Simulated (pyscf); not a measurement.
Routes from `[SiH3]` [doublet] + `[OH][SiH3]`

Candidate steps break at most two bonds and form at most two. Each was searched with GFN2-xTB (tblite) first. Optimised with ωB97X-D3(BJ)/def2-SVP in PySCF. MP2 and CC: frozen core, UHF for open shells. ΔMP2 is the change of the MP2 total energy from the triple- to the quadruple-zeta basis. Energies: CCSD(T)/def2-TZVPP + ΔMP2(QZVPP), kJ/mol, from the separated reactants, doublet surface; ΔG‡ with ideal gas, 1 atm, RRHO with modes under 100 cm⁻¹ raised to 100, one conformer, R ln 2 for chiral ones without a mode under 150 cm⁻¹.

```
products                          type   ΔE‡     ΔE  ΔG‡ 298 K  ΔG‡ 900 K  ν‡ (cm⁻¹)
----------------  --------------------  ----  -----  ---------  ---------  ---------
HO–SiH₂• + SiH₄   hydrogen abstraction  52.3   +5.0       81.7      149.7      1361i
H₃Si–O–SiH₃ + H•     substitution at O  79.0  -28.2      110.2      198.2      1899i
```

Row 2: On the reactant side the descent ends in an adduct with a O–Si, Si–Si contact, 52.0 kJ/mol over the separated species and 24.1 kJ/mol under the saddle at ωB97X-D3(BJ)/def2-TZVP. The step from the separated species into this adduct is not listed; its saddle may lie higher, so the barrier in row 2 is that of the second step only.

Plain bond fissions and candidates not yet searched are not listed, and one of them may be faster. Each barrier is that of the saddle found; lower ones may exist. The CCSD(T) − MP2 part came from the unnamed code, without density fitting, on the same reference.
